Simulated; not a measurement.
Nudged elastic band run: AlFH$_{7}$N

input.yaml

```yaml
crystal:
  periodic: [false, false, false]
  atoms:
    - { symbol: Al, position_ang: [0.031885, -1.548574, 0.618053] }
    - { symbol: H, position_ang: [1.267342, -0.588818, -0.006552] }
    - { symbol: H, position_ang: [-0.192762, -2.822023, -0.324975] }
    - { symbol: H, position_ang: [0.250228, -1.747362, 2.191971] }
    - { symbol: H, position_ang: [-0.798609, 0.829932, -0.204452] }
    - { symbol: F, position_ang: [-1.305177, -0.409531, 0.371107] }
    - { symbol: H, position_ang: [0.793129, 0.794121, -0.462231] }
    - { symbol: "N", position_ang: [-0.013744, 1.471334, -0.588483] }
    - { symbol: H, position_ang: [0.115869, 2.310148, -0.024672] }
    - { symbol: H, position_ang: [-0.148162, 1.710872, -1.569866] }
basis:
  gaussian: { orbitals: "6-31G*" }
hamiltonian:
  xc: cam_b3lyp
neb:
  order_check: false
  images: 9
  f_tol: 0.03
  max_iterations: 60
  final_atoms:
    - { symbol: Al, position_ang: [-0.57675747, -0.98289149, 0.81296058] }
    - { symbol: H, position_ang: [1.86491744, -0.36128208, -1.63108101] }
    - { symbol: H, position_ang: [0.4650782, -1.76667624, -0.10844028] }
    - { symbol: H, position_ang: [-0.3132066, -0.81725737, 2.37773823] }
    - { symbol: H, position_ang: [-1.26575393, 1.21436893, -0.2530521] }
    - { symbol: F, position_ang: [-2.18375665, -1.11862391, 0.35663788] }
    - { symbol: H, position_ang: [2.16756964, 0.21516368, -1.99763537] }
    - { symbol: "N", position_ang: [-0.36101594, 0.95642882, 0.14161928] }
    - { symbol: H, position_ang: [-0.1416699, 1.61275258, 0.88909023] }
    - { symbol: H, position_ang: [0.3445942, 1.04811608, -0.58793744] }
  initial_path:
    images:
      - { positions_ang: [[0.031885, -1.548574, 0.618053], [1.267342, -0.588818, -0.006552], [-0.192762, -2.822023, -0.324975], [0.250228, -1.747362, 2.191971], [-0.798609, 0.829932, -0.204452], [-1.305177, -0.409531, 0.371107], [0.793129, 0.794121, -0.462231], [-0.013744, 1.471334, -0.588483], [0.115869, 2.310148, -0.024672], [-0.148162, 1.710872, -1.569866]] }
      - { positions_ang: [[0.04046444, -1.56499067, 0.61443614], [1.2699978, -0.55494784, -0.09392637], [-0.17705843, -2.86944119, -0.24814345], [0.24744302, -1.67086826, 2.17538649], [-0.8348583, 0.80039583, -0.21010918], [-1.34768773, -0.40070999, 0.30477488], [0.80957613, 0.73057162, -0.47539061], [-0.00580378, 1.47997551, -0.57114388], [0.13223427, 2.27739397, 0.03319453], [-0.13430843, 1.77272003, -1.52917855]] }
      - { positions_ang: [[0.04904388, -1.58140735, 0.61081929], [1.2726536, -0.52107769, -0.18130074], [-0.16135485, -2.91685939, -0.1713119], [0.24465803, -1.59437451, 2.15880198], [-0.87110759, 0.77085965, -0.21576637], [-1.39019846, -0.39188897, 0.23844277], [0.82602326, 0.66702224, -0.48855023], [0.00213645, 1.48861701, -0.55380477], [0.14859953, 2.24463995, 0.09106106], [-0.12045485, 1.83456806, -1.48849109]] }
      - { positions_ang: [[0.05762332, -1.59782402, 0.60720243], [1.2753094, -0.48720753, -0.26867511], [-0.14565128, -2.96427758, -0.09448035], [0.24187305, -1.51788077, 2.14221747], [-0.90735689, 0.74132348, -0.22142355], [-1.43270919, -0.38306796, 0.17211065], [0.84247039, 0.60347286, -0.50170984], [0.01007667, 1.49725852, -0.53646565], [0.1649648, 2.21188592, 0.14892759], [-0.10660128, 1.89641609, -1.44780364]] }
      - { positions_ang: [[0.06620276, -1.61424069, 0.60358558], [1.2779652, -0.45333738, -0.35604948], [-0.1299477, -3.01169578, -0.0176488], [0.23908807, -1.44138703, 2.12563296], [-0.94360619, 0.7117873, -0.22708074], [-1.47521991, -0.37424694, 0.10577853], [0.85891752, 0.53992348, -0.51486946], [0.0180169, 1.50590002, -0.51912653], [0.18133006, 2.17913189, 0.20679412], [-0.0927477, 1.95826412, -1.40711618]] }
      - { positions_ang: [[0.0747822, -1.63065737, 0.59996872], [1.280621, -0.41946722, -0.44342385], [-0.11424413, -3.05911397, 0.05918275], [0.23630308, -1.36489328, 2.10904844], [-0.97985548, 0.68225113, -0.23273792], [-1.51773064, -0.36542593, 0.03944641], [0.87536464, 0.4763741, -0.52802907], [0.02595712, 1.51454153, -0.50178742], [0.19769533, 2.14637786, 0.26466066], [-0.07889413, 2.02011215, -1.36642873]] }
      - { positions_ang: [[-0.05552574, -1.50110419, 0.6425671], [1.39748029, -0.40783019, -0.68095528], [0.00162034, -2.80062643, 0.02565814], [0.12640115, -1.2553661, 2.1627864], [-1.03703517, 0.78867469, -0.23680075], [-1.65093584, -0.51606552, 0.10288471], [1.13380564, 0.42413201, -0.82195033], [-0.05143749, 1.40291898, -0.37310608], [0.12982228, 2.03965281, 0.38954657], [0.00580354, 1.82571294, -1.21073047]] }
      - { positions_ang: [[-0.18583367, -1.37155102, 0.68516547], [1.51433957, -0.39619316, -0.91848672], [0.11748481, -2.54213888, -0.00786646], [0.01649921, -1.14583892, 2.21652436], [-1.09421486, 0.89509825, -0.24086359], [-1.78414104, -0.66670512, 0.166323], [1.39224664, 0.37188993, -1.11587159], [-0.1288321, 1.29129644, -0.24442474], [0.06194924, 1.93292775, 0.51443249], [0.09050121, 1.63131372, -1.05503221]] }
      - { positions_ang: [[-0.3161416, -1.24199784, 0.72776384], [1.63119886, -0.38455614, -1.15601815], [0.23334927, -2.28365133, -0.04139107], [-0.09340272, -1.03631173, 2.27026232], [-1.15139455, 1.00152181, -0.24492643], [-1.91734625, -0.81734472, 0.22976129], [1.65068764, 0.31964785, -1.40979285], [-0.20622671, 1.1796739, -0.1157434], [-0.00592381, 1.82620269, 0.6393184], [0.17519887, 1.43691451, -0.89933395]] }
      - { positions_ang: [[-0.44644954, -1.11244466, 0.77036221], [1.74805815, -0.37291911, -1.39354958], [0.34921374, -2.02516379, -0.07491568], [-0.20330466, -0.92678455, 2.32400027], [-1.20857424, 1.10794537, -0.24898926], [-2.05055145, -0.96798431, 0.29319959], [1.90912864, 0.26740577, -1.70371411], [-0.28362133, 1.06805136, 0.01293794], [-0.07379686, 1.71947764, 0.76420432], [0.25989654, 1.2425153, -0.7436357]] }
      - { positions_ang: [[-0.57675747, -0.98289149, 0.81296058], [1.86491744, -0.36128208, -1.63108101], [0.4650782, -1.76667624, -0.10844028], [-0.3132066, -0.81725737, 2.37773823], [-1.26575393, 1.21436893, -0.2530521], [-2.18375665, -1.11862391, 0.35663788], [2.16756964, 0.21516368, -1.99763537], [-0.36101594, 0.95642882, 0.14161928], [-0.1416699, 1.61275258, 0.88909023], [0.3445942, 1.04811608, -0.58793744]] }
```

Command:

```bash
$ dft run input.yaml --threads 2 --pin off --max-ram 3072MiB --backend cpu --events-out ev --progress --plain --runs-dir out
```

Output, in part (warnings, iteration lines, the closing report on the highest movable image, with atoms numbered from 0):

```
NEB end point (image 0): max|allowed force component| = 2.256e-2 eV/Å (the criterion of neb.relax_end_points is 1.000e-2)
NEB end point (image 10): max|allowed force component| = 1.939e-3 eV/Å (the criterion of neb.relax_end_points is 1.000e-2)
NEB iter   1: max|band force component| = 6.411e0 eV/Å  barrier→ = 2.0785 eV  barrier← = 3.2421 eV  Δτ_max = 0.2000 Å  (254 SCF iters)
NEB iter   2: max|band force component| = 2.134e0 eV/Å  barrier→ = 1.4620 eV  barrier← = 2.6256 eV  Δτ_max = 0.2000 Å  (238 SCF iters)
NEB iter   3: max|band force component| = 4.554e0 eV/Å  barrier→ = 0.9888 eV  barrier← = 2.1524 eV  Δτ_max = 0.1019 Å  (234 SCF iters)
NEB iter   4: max|band force component| = 3.444e0 eV/Å  barrier→ = 0.8073 eV  barrier← = 1.9709 eV  Δτ_max = 0.1007 Å  (223 SCF iters)
NEB iter   5: max|band force component| = 2.249e0 eV/Å  barrier→ = 0.5617 eV  barrier← = 1.7253 eV  Δτ_max = 0.1005 Å  (219 SCF iters)
NEB iter   6: max|band force component| = 1.861e0 eV/Å  barrier→ = 0.3578 eV  barrier← = 1.5214 eV  Δτ_max = 0.1000 Å  (220 SCF iters)
NEB iter   7: max|band force component| = 1.156e0 eV/Å  barrier→ = 0.1754 eV  barrier← = 1.3390 eV  Δτ_max = 0.1008 Å  (218 SCF iters)
NEB iter   8: max|band force component| = 7.894e-1 eV/Å  barrier→ = 0.1530 eV  barrier← = 1.3167 eV  Δτ_max = 0.1008 Å  (214 SCF iters)
NEB iter   9: max|band force component| = 1.036e0 eV/Å  barrier→ = 0.2096 eV  barrier← = 1.3732 eV  Δτ_max = 0.0501 Å  (214 SCF iters)
NEB iter  10: max|band force component| = 8.052e-1 eV/Å  barrier→ = 0.2105 eV  barrier← = 1.3741 eV  Δτ_max = 0.0496 Å  (208 SCF iters)
NEB iter  11: max|band force component| = 3.505e-1 eV/Å  barrier→ = 0.1939 eV  barrier← = 1.3576 eV  CI = image 3  Δτ_max = 0.1026 Å  (211 SCF iters)
NEB iter  12: max|band force component| = 3.580e-1 eV/Å  barrier→ = 0.1444 eV  barrier← = 1.3081 eV  CI = image 3  Δτ_max = 0.0991 Å  (212 SCF iters)
NEB iter  13: max|band force component| = 3.801e-1 eV/Å  barrier→ = 0.1223 eV  barrier← = 1.2859 eV  CI = image 3  Δτ_max = 0.0995 Å  (209 SCF iters)
NEB iter  14: max|band force component| = 3.102e-1 eV/Å  barrier→ = 0.1114 eV  barrier← = 1.2750 eV  CI = image 3  Δτ_max = 0.0924 Å  (207 SCF iters)
NEB iter  15: max|band force component| = 2.796e-1 eV/Å  barrier→ = 0.1019 eV  barrier← = 1.2655 eV  CI = image 3  Δτ_max = 0.1012 Å  (205 SCF iters)
NEB iter  16: max|band force component| = 3.420e-1 eV/Å  barrier→ = 0.0945 eV  barrier← = 1.2582 eV  CI = image 3  Δτ_max = 0.0499 Å  (210 SCF iters)
NEB iter  17: max|band force component| = 3.530e-1 eV/Å  barrier→ = 0.0911 eV  barrier← = 1.2547 eV  CI = image 3  Δτ_max = 0.0250 Å  (202 SCF iters)
NEB iter  18: max|band force component| = 1.494e-1 eV/Å  barrier→ = 0.0895 eV  barrier← = 1.2531 eV  CI = image 3  Δτ_max = 0.0500 Å  (192 SCF iters)
NEB iter  19: max|band force component| = 1.518e-1 eV/Å  barrier→ = 0.0866 eV  barrier← = 1.2502 eV  CI = image 3  Δτ_max = 0.0500 Å  (204 SCF iters)
NEB iter  20: max|band force component| = 1.264e-1 eV/Å  barrier→ = 0.0843 eV  barrier← = 1.2479 eV  CI = image 3  Δτ_max = 0.0502 Å  (207 SCF iters)
NEB iter  21: max|band force component| = 1.415e-1 eV/Å  barrier→ = 0.0824 eV  barrier← = 1.2460 eV  CI = image 3  Δτ_max = 0.0252 Å  (207 SCF iters)
NEB iter  22: max|band force component| = 9.409e-2 eV/Å  barrier→ = 0.0816 eV  barrier← = 1.2453 eV  CI = image 3  Δτ_max = 0.0250 Å  (212 SCF iters)
NEB iter  23: max|band force component| = 1.697e-1 eV/Å  barrier→ = 0.0809 eV  barrier← = 1.2445 eV  CI = image 3  Δτ_max = 0.0125 Å  (211 SCF iters)
NEB iter  24: max|band force component| = 3.611e-2 eV/Å  barrier→ = 0.0806 eV  barrier← = 1.2442 eV  CI = image 3  Δτ_max = 0.0251 Å  (191 SCF iters)
NEB iter  25: max|band force component| = 8.692e-2 eV/Å  barrier→ = 0.0800 eV  barrier← = 1.2436 eV  CI = image 3  Δτ_max = 0.0125 Å  (201 SCF iters)
NEB iter  26: max|band force component| = 6.447e-2 eV/Å  barrier→ = 0.0798 eV  barrier← = 1.2434 eV  CI = image 3  Δτ_max = 0.0125 Å  (191 SCF iters)
NEB iter  27: max|band force component| = 9.837e-2 eV/Å  barrier→ = 0.0795 eV  barrier← = 1.2432 eV  CI = image 3  Δτ_max = 0.0063 Å  (187 SCF iters)
NEB iter  28: max|band force component| = 2.745e-2 eV/Å  barrier→ = 0.0794 eV  barrier← = 1.2431 eV  CI = image 3  Δτ_max = 0.0125 Å  (175 SCF iters)
NEB iter  29: max|band force component| = 4.016e-2 eV/Å  barrier→ = 0.0793 eV  barrier← = 1.2429 eV  CI = image 3  Δτ_max = 0.0251 Å  (21 SCF iters)
NEB iter  30: max|band force component| = 3.027e-2 eV/Å  barrier→ = 0.0791 eV  barrier← = 1.2427 eV  CI = image 3  Δτ_max = 0.0397 Å  (204 SCF iters)
NEB iter  31: max|band force component| = 7.556e-2 eV/Å  barrier→ = 0.0789 eV  barrier← = 1.2426 eV  CI = image 3  Δτ_max = 0.0194 Å  (194 SCF iters)
NEB iter  32: max|band force component| = 5.223e-2 eV/Å  barrier→ = 0.0789 eV  barrier← = 1.2425 eV  CI = image 3  Δτ_max = 0.0194 Å  (190 SCF iters)
NEB iter  33: max|band force component| = 5.502e-2 eV/Å  barrier→ = 0.0789 eV  barrier← = 1.2425 eV  CI = image 3  Δτ_max = 0.0080 Å  (189 SCF iters)
NEB iter  34: max|band force component| = 2.352e-2 eV/Å  barrier→ = 0.0789 eV  barrier← = 1.2425 eV  CI = image 3  Δτ_max = 0.0000 Å  (384 SCF iters)
Total energy: -10916.67251217 eV, -401.1803152360 hartree
Atom 0 at    -0.056951    -1.549942     0.622657 Å, force    -0.003865    -0.000900     0.003953 eV/Å
Atom 1 at     1.163144    -0.427141     0.014091 Å, force     0.000129    -0.001154    -0.000006 eV/Å
Atom 2 at    -0.009995    -2.759159    -0.411194 Å, force     0.001331     0.001382    -0.002026 eV/Å
Atom 3 at     0.323786    -1.725018     2.158249 Å, force     0.001064     0.000359     0.000051 eV/Å
Atom 4 at    -0.911773     1.056237    -0.299999 Å, force    -0.000062     0.001450     0.001087 eV/Å
Atom 5 at    -1.407439    -0.520148     0.384589 Å, force     0.001989     0.000003    -0.000684 eV/Å
Atom 6 at     0.723521     0.452032    -0.275233 Å, force     0.000207     0.000287    -0.001209 eV/Å
Atom 7 at    -0.012413     1.472724    -0.582428 Å, force    -0.000877    -0.002154    -0.002317 eV/Å
Atom 8 at     0.195140     2.305341    -0.035332 Å, force    -0.000877     0.000117     0.000865 eV/Å
Atom 9 at    -0.007019     1.695173    -1.575500 Å, force     0.000962     0.000610     0.000287 eV/Å
Dipole moment:     0.109709     1.259909    -0.514230 e Å
```

The run converged. The band force fell under the threshold earlier too, but the program's further tests of the path sent the band on. A vibrational analysis at the climbing image gives one clearly imaginary mode, 761i cm⁻¹: a first-order saddle point. The orbitals stay closed-shell, which can raise the energy where a bond breaks towards radicals; this wasn't checked here.

Final band (atoms are numbered from 1 in the order of the input):

```
image  path coordinate (Å)  energy (eV)  Al1–H2 (Å)  H7–N8 (Å)  Al1–N8 (Å)
    0                 0.00        0.000        1.68       1.06        3.25
    1                 0.21        0.009        1.70       1.09        3.23
    2                 0.42        0.039        1.71       1.14        3.22
    3                 0.63        0.079        1.77       1.30        3.25
    4                 1.53       -0.072        2.02       1.93        3.46
    5                 2.44       -0.096        2.37       2.18        3.05
    6                 3.34       -0.555        2.57       2.32        2.44
    7                 4.24       -1.065        2.83       2.73        2.10
    8                 5.14       -1.148        3.22       3.30        2.07
    9                 6.05       -1.158        3.43       3.40        2.06
   10                 6.95       -1.164        3.51       3.39        2.06
```

Run time: 4.9 min on 2 threads of AMD EPYC 7R13 Processor (Zen 3), on a shared host, peak memory 0.16 GiB.
